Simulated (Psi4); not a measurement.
# PBE0/aug-cc-pVTZ run of H3O+ (oxonium)

Aim: the vertical singlet–triplet gap of H3O+ (oxonium) at PBE0/aug-cc-pVTZ, from 2 runs. 

The results are computed with Psi4 1.11.

### 1 The system as given

The species is H3O+ (4 atoms), meant as a singlet with charge +1. SMILES: `[OH3+]`. Geometry: relaxed at PBE0-D4/def2-TZVP.

Bond lengths: O1–H2 0.978 Å, O1–H3 0.978 Å, O1–H4 0.978 Å. Angles: H2–O1–H3 113.0°, H2–O1–H4 113.0°, H3–O1–H4 113.0°.

### 2 A single-point energy at PBE0/aug-cc-pVTZ

File job.py:

```python
import psi4

psi4.set_memory(2200000000)
psi4.set_num_threads(1)
psi4.core.set_output_file('run.log', False)

m = psi4.geometry("""
1 1
O      0.181970    -0.056700    -0.052760
H      0.219060     0.918440     0.015140
H     -0.408890    -0.368290    -0.767380
H      0.007860    -0.493450     0.805020
symmetry c1
""")

options = {'basis': 'aug-cc-pVTZ', 'puream': True, 'e_convergence': 1e-09, 'd_convergence': 1e-08, 'scf_type': 'pk', 'dft_radial_points': 99, 'dft_spherical_points': 590}
psi4.set_options(options)

energy_value, wavefunction = psi4.energy("pbe0", molecule=m, return_wfn=True)
psi4.oeprop(wavefunction, "DIPOLE", "WIBERG_LOWDIN_INDICES", "LOWDIN_CHARGES", title="PBE0")
print(f'total energy {energy_value:.8f} hartree = {energy_value * 27.211386:.5f} eV')
```

Launch:

```console
$ python job.py
```

run.log:

```text
[...]
  Running in c1 symmetry.
[...]
  Nuclear repulsion =   13.956307360664804
[...]
  Multiplicity = 1
[...]
  Nalpha       = 5
  Nbeta        = 5
[...]
    Number of basis functions: 115
[...]
   @RKS iter   1:   -76.58138424285995    1.34542e-01   4.28843e-03 ADIIS/DIIS
[...]
   @RKS iter   7:   -76.65533689572229   -2.13404e-10   9.85999e-09 DIIS
[...]
    Orbital Energies [Eh]
    ---------------------
    Doubly Occupied:
       1A    -19.643824     2A     -1.481025     3A     -0.956045
       4A     -0.956015     5A     -0.760050
[...]
  @RKS Final Energy:   -76.65533689572229
   => Energetics <=
    Nuclear Repulsion Energy =             13.9563073606648036
    One-Electron Energy =                -128.5815134694909432
    Two-Electron Energy =                  45.0526870369111307
    DFT Exchange-Correlation Energy =      -7.0828178238072814
    Empirical Dispersion Energy =           0.0000000000000000
    VV10 Nonlocal Energy =                  0.0000000000000000
    Total Energy =                        -76.6553368957222716
[...]
 Multipole Moments:
 ------------------------------------------------------------------------------------
     Multipole            Electronic (a.u.)      Nuclear  (a.u.)        Total (a.u.)
 ------------------------------------------------------------------------------------
 L = 1.  Multiply by 2.5417464519 to convert [e a0] to [Debye]
 Dipole X            :          0.0253046           -0.5737000           -0.5483954
 Dipole Y            :         -0.0078588            0.1787591            0.1709003
 Dipole Z            :         -0.0073602            0.1663531            0.1589930
 Magnitude           :                                                    0.5960060
[...]
```

The script printed:

```text
total energy -76.65533690 hartree = -2085.89796 eV
```

It took 12 s on 1 thread of Intel Xeon Platinum 8375C at 2.90GHz (Ice Lake), shared host; peak memory 0.77 GiB.

### 3 The triplet: energy and forces at UPBE0/aug-cc-pVTZ

File job.in:

```
memory 2.2 GB

molecule mol {
  1 3
  O      0.181970    -0.056700    -0.052760
  H      0.219060     0.918440     0.015140
  H     -0.408890    -0.368290    -0.767380
  H      0.007860    -0.493450     0.805020
  symmetry c1
}

set {
  basis aug-cc-pVTZ
  reference uks
  puream true
  e_convergence 1e-09
  d_convergence 1e-08
  scf_type pk
  dft_radial_points 99
  dft_spherical_points 590
  maxiter 100
}

e_tot, wfn = gradient('pbe0', return_wfn=True)
oeprop(wfn, 'DIPOLE', 'MULLIKEN_CHARGES', 'QUADRUPOLE', title='PBE0')
```

Launch:

```console
$ psi4 -n 1 job.in job.out
```

job.out:

```text
[...]
  Running in c1 symmetry.
[...]
  Nuclear repulsion =   13.956307360664804
[...]
  Multiplicity = 3
[...]
  Nalpha       = 6
  Nbeta        = 4
[...]
    Number of basis functions: 115
[...]
   @UKS iter   1:   -76.23404420941969    4.81882e-01   1.50190e-03 ADIIS/DIIS
[...]
   @UKS iter   9:   -76.25558687322916   -1.86589e-11   6.79778e-09 DIIS
[...]
   @S^2 Observed:                2.001715957E+00
[...]
  @UKS Final Energy:   -76.25558687322916
   => Energetics <=
    Nuclear Repulsion Energy =             13.9563073606648036
    One-Electron Energy =                -126.6009480360594210
    Two-Electron Energy =                  43.3729758828289249
    DFT Exchange-Correlation Energy =      -6.9839220806634739
    Empirical Dispersion Energy =           0.0000000000000000
    VV10 Nonlocal Energy =                  0.0000000000000000
    Total Energy =                        -76.2555868732291628
[...]
  -Total Gradient:
     Atom            X                  Y                   Z
    ------   -----------------  -----------------  -----------------
       1       -0.008860910612     0.002766883173     0.002565779929
       2       -0.033873543343    -0.119356667151    -0.000533924868
       3        0.048802189073     0.050056842565     0.102492789593
       4       -0.006067859175     0.066533001819    -0.104524600253
[...]
 Multipole Moments:
 ------------------------------------------------------------------------------------
     Multipole            Electronic (a.u.)      Nuclear  (a.u.)        Total (a.u.)
 ------------------------------------------------------------------------------------
 L = 1.  Multiply by 2.5417464519 to convert [e a0] to [Debye]
 Dipole X            :          0.5079097           -0.5737000           -0.0657903
 Dipole Y            :         -0.1583054            0.1787591            0.0204537
 Dipole Z            :         -0.1472044            0.1663531            0.0191488
 Magnitude           :                                                    0.0715080
 L = 2.  Multiply by 1.3450342976 to convert [e a0^2] to [Debye ang]
 Quadrupole XX       :         -6.3737825            1.2178037           -5.1559788
 Quadrupole XY       :         -1.0349857            1.1024355            0.0674498
[...]
  Mulliken Charges: (a.u.)
   Center  Symbol    Alpha    Beta     Spin     Total
       1     O     4.21929  3.16839  1.05090  0.61233
       2     H     0.59361  0.27720  0.31641  0.12919
       3     H     0.59359  0.27720  0.31640  0.12921
       4     H     0.59351  0.27722  0.31629  0.12927
   Total alpha =  6.00000, Total beta =  4.00000, Total charge =  1.00000
    Psi4 run time: 0:00:29.12
```

It took 30 s on 1 thread of Intel Xeon Platinum 8375C at 2.90GHz (Ice Lake), shared host; peak memory 0.77 GiB.

### 4 Results

Level: PBE0/aug-cc-pVTZ.

| quantity | value |
| --- | --- |
| singlet: total energy | -76.65534 Eh |
| singlet: HOMO energy | -20.68 eV |
| singlet: LUMO energy | -7.20 eV |
| singlet: HOMO–LUMO gap | 13.49 eV |
| triplet: total energy | -76.25559 Eh |
| triplet: HOMO energy (highest over α and β) | -11.28 eV |
| triplet: ⟨S²⟩ | 2.002 |
| triplet: largest force on an atom | 6.380 eV/Å |
| vertical energy of the triplet above the singlet | 10.878 eV |

**Reading.** At this shape the triplet lies 10.88 eV (1050 kJ/mol) above the singlet.
